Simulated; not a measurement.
The input, for the program:

```yaml
crystal:
  periodic: [false, false, false]
  atoms:
    - {symbol: Al, position_ang: [0.000000, 0.001399, 1.202635]}
    - {symbol: P, position_ang: [0.000000, 0.047031, -1.112916]}
    - {symbol: H, position_ang: [0.000000, -0.118815, 2.780641]}
    - {symbol: H, position_ang: [0.000000, -1.363889, -0.774314]}
basis:
  gaussian: {orbitals: cc-pVDZ}
magnetization: {spin_polarized: false}
correlation: {method: ccsdt_q, electrons: outside_noble_gas}
```

```sh
$ dft run in.yaml --threads 1 --pin off --events-out ev --progress --plain --max-ram 2816MiB --backend cpu
```

Roughly how long does this take on 1 thread of AMD EPYC 7R13, shared host, and how much host memory?

3.4 s wall and 0.21 GiB.

```
867 factors; integrals over basis functions are off by at most 2.1e-7 eV
mean field evaluation 1: about -15883.5973 eV, gradient 1.6e1 eV
mean field evaluation 2: about -15883.5990 eV, gradient 1.6e1 eV
mean field evaluation 4: about -15885.0570 eV, gradient 1.7e0 eV
mean field evaluation 8: about -15885.0877 eV, gradient 1.6e-3 eV
mean field evaluation 16: about -15885.0848 eV, gradient 1.7e-1 eV
mean field -15885.08767744 eV, -583.7662048468 hartree, gradient 1.5e-6 eV, S^2 0.000000; 0 other end points of the search recorded, 0 dependent functions left out
10 core orbitals not correlated: weight in the atoms' cores, before any rotation towards them, 1.000 or more for the frozen orbitals, at most 0.000 for the correlated occupied ones
reference -15885.08767744 eV, -583.7662048468 hartree; 5, 5 occupied and 31, 31 virtual orbitals, 867 factors
second order -4.99392571 eV of doubles, -0.00000000 eV of singles
cycle   1  -5.49196487 eV  change   -5.0e-1 eV  update   1.1e-1
cycle   2  -5.84657696 eV  change   -3.5e-1 eV  update   5.6e-2
cycle   3  -6.12461298 eV  change   -2.8e-1 eV  update   3.7e-2
cycle   4  -6.10066406 eV  change    2.4e-2 eV  update   1.4e-2
cycle   5  -6.10332077 eV  change   -2.7e-3 eV  update   8.2e-3
cycle   6  -6.10703097 eV  change   -3.7e-3 eV  update   3.1e-3
cycle   7  -6.10692254 eV  change    1.1e-4 eV  update   1.7e-3
cycle   8  -6.10610583 eV  change    8.2e-4 eV  update   6.0e-4
cycle   9  -6.10652428 eV  change   -4.2e-4 eV  update   2.6e-4
cycle  10  -6.10655356 eV  change   -2.9e-5 eV  update   1.0e-4
cycle  11  -6.10648769 eV  change    6.6e-5 eV  update   4.8e-5
cycle  12  -6.10651417 eV  change   -2.6e-5 eV  update   2.2e-5
cycle  13  -6.10651719 eV  change   -3.0e-6 eV  update   9.4e-6
cycle  14  -6.10652231 eV  change   -5.1e-6 eV  update   4.4e-6
cycle  15  -6.10652560 eV  change   -3.3e-6 eV  update   1.8e-6
cycle  16  -6.10652638 eV  change   -7.8e-7 eV  update   9.4e-7
perturbative correction -0.02584359 eV, -0.0009497343 hartree
Total energy: -15891.22004741 eV, -583.9915652865 hartree
```

The T1 diagnostic is 0.031.

For the same geometry and basis RCCSDTQ lies 2.8 meV higher.
